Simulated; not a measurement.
## Molecular dynamics of CH$_{6}$BCl

input.yaml

```yaml
crystal:
  periodic: [false, false, false]
  atoms:
    - { symbol: B, position_ang: [-0.03447, -0.266278, 0.269152] }
    - { symbol: C, position_ang: [-0.009442, 0.0514, 1.930418] }
    - { symbol: H, position_ang: [-0.953591, -0.009049, 2.477044] }
    - { symbol: H, position_ang: [0.810384, -0.321487, 2.552079] }
    - { symbol: H, position_ang: [0.199147, 1.115244, 1.760284] }
    - { symbol: H, position_ang: [1.03666, -0.154631, -0.228914] }
    - { symbol: H, position_ang: [-1.042811, 0.105641, -0.232994] }
    - { symbol: Cl, position_ang: [-0.292691, -2.422848, 0.325225] }
    - { symbol: H, position_ang: [-0.147186, -1.284791, 1.307306] }
basis:
  gaussian: { orbitals: "6-31G*" }
hamiltonian:
  xc: cam_b3lyp
md:
  timestep: 0.5
  n_steps: 200
  ensemble: nve
  temperature: 100.0
  initial_velocities: maxwell_boltzmann
  seed: 6707
```

Launched with:

```bash
$ dft run input.yaml --threads 2 --pin off --max-ram 3072MiB --backend cpu --events-out ev --progress --plain --runs-dir out
```

It starts at the highest image of a converged band, a first-order saddle point between two minima.

Output, in part (one step line in 4, the closing report, with atoms numbered from 0):

```
md step     0: t =     0.00 fs  T =   100.0 K  F+E_penalty+E_count = -14330.94198566 eV  E_kin = 0.090482 eV  conserved = -14330.85150366 eV  (24 SCF iters)
md step     4: t =     2.00 fs  T =    81.9 K  F+E_penalty+E_count = -14330.92541874 eV  E_kin = 0.074111 eV  conserved = -14330.85130755 eV  (23 SCF iters)
md step     8: t =     4.00 fs  T =    64.5 K  F+E_penalty+E_count = -14330.90965224 eV  E_kin = 0.058365 eV  conserved = -14330.85128715 eV  (23 SCF iters)
md step    12: t =     6.00 fs  T =    55.8 K  F+E_penalty+E_count = -14330.90184898 eV  E_kin = 0.050467 eV  conserved = -14330.85138199 eV  (24 SCF iters)
md step    16: t =     8.00 fs  T =    44.0 K  F+E_penalty+E_count = -14330.89096879 eV  E_kin = 0.039811 eV  conserved = -14330.85115759 eV  (24 SCF iters)
md step    20: t =    10.00 fs  T =    68.8 K  F+E_penalty+E_count = -14330.91358455 eV  E_kin = 0.062281 eV  conserved = -14330.85130331 eV  (25 SCF iters)
md step    24: t =    12.00 fs  T =   109.9 K  F+E_penalty+E_count = -14330.95067241 eV  E_kin = 0.099440 eV  conserved = -14330.85123235 eV  (25 SCF iters)
md step    28: t =    14.00 fs  T =   179.1 K  F+E_penalty+E_count = -14331.01337546 eV  E_kin = 0.162073 eV  conserved = -14330.85130206 eV  (25 SCF iters)
md step    32: t =    16.00 fs  T =   258.5 K  F+E_penalty+E_count = -14331.08582550 eV  E_kin = 0.233886 eV  conserved = -14330.85193921 eV  (25 SCF iters)
md step    36: t =    18.00 fs  T =   275.4 K  F+E_penalty+E_count = -14331.10013912 eV  E_kin = 0.249186 eV  conserved = -14330.85095281 eV  (25 SCF iters)
md step    40: t =    20.00 fs  T =   440.9 K  F+E_penalty+E_count = -14331.25046247 eV  E_kin = 0.398950 eV  conserved = -14330.85151200 eV  (25 SCF iters)
md step    44: t =    22.00 fs  T =   646.5 K  F+E_penalty+E_count = -14331.43717355 eV  E_kin = 0.584961 eV  conserved = -14330.85221229 eV  (25 SCF iters)
md step    48: t =    24.00 fs  T =   728.5 K  F+E_penalty+E_count = -14331.51021160 eV  E_kin = 0.659153 eV  conserved = -14330.85105893 eV  (24 SCF iters)
md step    52: t =    26.00 fs  T =   922.7 K  F+E_penalty+E_count = -14331.68600716 eV  E_kin = 0.834914 eV  conserved = -14330.85109317 eV  (25 SCF iters)
md step    56: t =    28.00 fs  T =  1209.5 K  F+E_penalty+E_count = -14331.94709052 eV  E_kin = 1.094350 eV  conserved = -14330.85274047 eV  (24 SCF iters)
md step    60: t =    30.00 fs  T =  1304.3 K  F+E_penalty+E_count = -14332.03115863 eV  E_kin = 1.180161 eV  conserved = -14330.85099723 eV  (25 SCF iters)
md step    64: t =    32.00 fs  T =  1545.9 K  F+E_penalty+E_count = -14332.25136883 eV  E_kin = 1.398727 eV  conserved = -14330.85264158 eV  (25 SCF iters)
md step    68: t =    34.00 fs  T =  1678.3 K  F+E_penalty+E_count = -14332.37115411 eV  E_kin = 1.518577 eV  conserved = -14330.85257675 eV  (25 SCF iters)
md step    72: t =    36.00 fs  T =  1623.5 K  F+E_penalty+E_count = -14332.32010918 eV  E_kin = 1.468991 eV  conserved = -14330.85111829 eV  (25 SCF iters)
md step    76: t =    38.00 fs  T =  1685.8 K  F+E_penalty+E_count = -14332.37833973 eV  E_kin = 1.525351 eV  conserved = -14330.85298881 eV  (25 SCF iters)
md step    80: t =    40.00 fs  T =  1540.4 K  F+E_penalty+E_count = -14332.24525901 eV  E_kin = 1.393778 eV  conserved = -14330.85148118 eV  (25 SCF iters)
md step    84: t =    42.00 fs  T =  1543.0 K  F+E_penalty+E_count = -14332.24788644 eV  E_kin = 1.396149 eV  conserved = -14330.85173737 eV  (26 SCF iters)
md step    88: t =    44.00 fs  T =  1688.1 K  F+E_penalty+E_count = -14332.37974784 eV  E_kin = 1.527382 eV  conserved = -14330.85236629 eV  (25 SCF iters)
md step    92: t =    46.00 fs  T =  1757.2 K  F+E_penalty+E_count = -14332.44091789 eV  E_kin = 1.589960 eV  conserved = -14330.85095765 eV  (26 SCF iters)
md step    96: t =    48.00 fs  T =  2020.6 K  F+E_penalty+E_count = -14332.68067591 eV  E_kin = 1.828263 eV  conserved = -14330.85241339 eV  (25 SCF iters)
md step   100: t =    50.00 fs  T =  2147.5 K  F+E_penalty+E_count = -14332.79600101 eV  E_kin = 1.943099 eV  conserved = -14330.85290237 eV  (25 SCF iters)
md step   104: t =    52.00 fs  T =  2117.1 K  F+E_penalty+E_count = -14332.76676924 eV  E_kin = 1.915585 eV  conserved = -14330.85118396 eV  (26 SCF iters)
md step   108: t =    54.00 fs  T =  2161.5 K  F+E_penalty+E_count = -14332.80894774 eV  E_kin = 1.955803 eV  conserved = -14330.85314491 eV  (25 SCF iters)
md step   112: t =    56.00 fs  T =  1947.4 K  F+E_penalty+E_count = -14332.61336366 eV  E_kin = 1.762022 eV  conserved = -14330.85134132 eV  (27 SCF iters)
md step   116: t =    58.00 fs  T =  1806.3 K  F+E_penalty+E_count = -14332.48567468 eV  E_kin = 1.634353 eV  conserved = -14330.85132154 eV  (31 SCF iters)
md step   120: t =    60.00 fs  T =  1744.4 K  F+E_penalty+E_count = -14332.43113285 eV  E_kin = 1.578374 eV  conserved = -14330.85275856 eV  (30 SCF iters)
md step   124: t =    62.00 fs  T =  1576.7 K  F+E_penalty+E_count = -14332.27693631 eV  E_kin = 1.426637 eV  conserved = -14330.85029883 eV  (32 SCF iters)
md step   128: t =    64.00 fs  T =  1669.5 K  F+E_penalty+E_count = -14332.36310945 eV  E_kin = 1.510579 eV  conserved = -14330.85253074 eV  (30 SCF iters)
md step   132: t =    66.00 fs  T =  1705.4 K  F+E_penalty+E_count = -14332.39467577 eV  E_kin = 1.543047 eV  conserved = -14330.85162829 eV  (30 SCF iters)
md step   136: t =    68.00 fs  T =  1767.3 K  F+E_penalty+E_count = -14332.45028897 eV  E_kin = 1.599119 eV  conserved = -14330.85116957 eV  (26 SCF iters)
md step   140: t =    70.00 fs  T =  1951.5 K  F+E_penalty+E_count = -14332.61830707 eV  E_kin = 1.765748 eV  conserved = -14330.85255932 eV  (31 SCF iters)
md step   144: t =    72.00 fs  T =  1995.0 K  F+E_penalty+E_count = -14332.65665103 eV  E_kin = 1.805101 eV  conserved = -14330.85154989 eV  (32 SCF iters)
md step   148: t =    74.00 fs  T =  2078.1 K  F+E_penalty+E_count = -14332.73247936 eV  E_kin = 1.880324 eV  conserved = -14330.85215573 eV  (30 SCF iters)
md step   152: t =    76.00 fs  T =  2136.6 K  F+E_penalty+E_count = -14332.78563573 eV  E_kin = 1.933275 eV  conserved = -14330.85236070 eV  (29 SCF iters)
md step   156: t =    78.00 fs  T =  2058.5 K  F+E_penalty+E_count = -14332.71434789 eV  E_kin = 1.862554 eV  conserved = -14330.85179413 eV  (25 SCF iters)
md step   160: t =    80.00 fs  T =  1980.5 K  F+E_penalty+E_count = -14332.64419621 eV  E_kin = 1.792016 eV  conserved = -14330.85218026 eV  (29 SCF iters)
md step   164: t =    82.00 fs  T =  1825.4 K  F+E_penalty+E_count = -14332.50383925 eV  E_kin = 1.651639 eV  conserved = -14330.85219993 eV  (28 SCF iters)
md step   168: t =    84.00 fs  T =  1677.7 K  F+E_penalty+E_count = -14332.36907273 eV  E_kin = 1.518059 eV  conserved = -14330.85101336 eV  (29 SCF iters)
md step   172: t =    86.00 fs  T =  1757.1 K  F+E_penalty+E_count = -14332.44160950 eV  E_kin = 1.589855 eV  conserved = -14330.85175427 eV  (24 SCF iters)
md step   176: t =    88.00 fs  T =  1908.9 K  F+E_penalty+E_count = -14332.57914302 eV  E_kin = 1.727232 eV  conserved = -14330.85191133 eV  (29 SCF iters)
md step   180: t =    90.00 fs  T =  2082.3 K  F+E_penalty+E_count = -14332.73607197 eV  E_kin = 1.884116 eV  conserved = -14330.85195568 eV  (25 SCF iters)
md step   184: t =    92.00 fs  T =  2203.6 K  F+E_penalty+E_count = -14332.84666998 eV  E_kin = 1.993860 eV  conserved = -14330.85281007 eV  (26 SCF iters)
md step   188: t =    94.00 fs  T =  2140.1 K  F+E_penalty+E_count = -14332.78819708 eV  E_kin = 1.936374 eV  conserved = -14330.85182313 eV  (26 SCF iters)
md step   192: t =    96.00 fs  T =  2027.8 K  F+E_penalty+E_count = -14332.68689586 eV  E_kin = 1.834785 eV  conserved = -14330.85211081 eV  (25 SCF iters)
md step   196: t =    98.00 fs  T =  1874.2 K  F+E_penalty+E_count = -14332.54764325 eV  E_kin = 1.695836 eV  conserved = -14330.85180760 eV  (26 SCF iters)
md step   200: t =   100.00 fs  T =  1726.5 K  F+E_penalty+E_count = -14332.41364281 eV  E_kin = 1.562164 eV  conserved = -14330.85147869 eV  (25 SCF iters)
Total energy: -14332.41376984 eV, -526.7064911827 hartree
Atom 0 at    -0.122401    -1.226131    -1.346940 Å, force    -0.570602    -2.549308     1.984419 eV/Å
Atom 1 at     0.132689     1.306976     4.027245 Å, force     0.728232    -0.679359     0.656512 eV/Å
Atom 2 at    -0.888422     1.732523     4.099436 Å, force     0.549919    -0.320573    -0.093997 eV/Å
Atom 3 at     0.885395     2.126997     3.968913 Å, force    -0.541538    -0.476754     0.184604 eV/Å
Atom 4 at     0.261646     0.679854     3.114884 Å, force    -0.335400     0.396934     0.579498 eV/Å
Atom 5 at     0.937195    -1.159168    -1.862472 Å, force     0.062854     0.126040     0.029154 eV/Å
Atom 6 at    -1.127897    -0.632926    -1.532114 Å, force     0.104089     0.185397    -0.036841 eV/Å
Atom 7 at    -0.328954    -2.667678    -0.037333 Å, force     0.404136     2.240325    -1.975796 eV/Å
Atom 8 at     0.359430     0.646625     4.943027 Å, force    -0.401689     1.077298    -1.327552 eV/Å
Dipole moment:     0.049552     0.297616    -0.264517 e Å
```

The run went to its last step. The conserved energy stayed within 0.23 meV per atom of its start (net change 0.0028 meV per atom), so the integration is sound. The kinetic energy rose, since the run started high on the potential surface and went downhill. It ends in pieces (BClH2 + CH4), so much of that is their flight and rotation, not heat. A run of 0.1 ps of so small a system gives no equilibrium averages. The orbitals stay closed-shell, which can raise the energy where a bond breaks towards radicals; this wasn't checked here.

Between its relaxed ends the band would form B1–Cl8, C2–H9 and break B1–C2, Cl8–H9. These pairs go: B1–Cl8 2.17 → 1.96 Å, C2–H9 1.48 → 1.15 Å, B1–C2 1.69 → 5.95 Å, Cl8–H9 1.51 → 6.02 Å. In the last frame they stand as after the step (other bonds may differ from the relaxed reactants and products). It ends as BClH2 + CH4. Pairs count as bonded within 1.25 times the sum of covalent radii (0.12 Å more for H–H).

Last frame:

```xyz
9
Properties=species:S:1:pos:R:3
B -0.122 -1.226 -1.347
C 0.133 1.307 4.027
H -0.888 1.732 4.099
H 0.885 2.127 3.969
H 0.262 0.680 3.115
H 0.937 -1.159 -1.863
H -1.128 -0.633 -1.532
Cl -0.329 -2.668 -0.037
H 0.359 0.647 4.943
```

Time of the run: 4 min on 2 threads of Arm Neoverse V1 (shared host), peak memory 0.12 GiB.
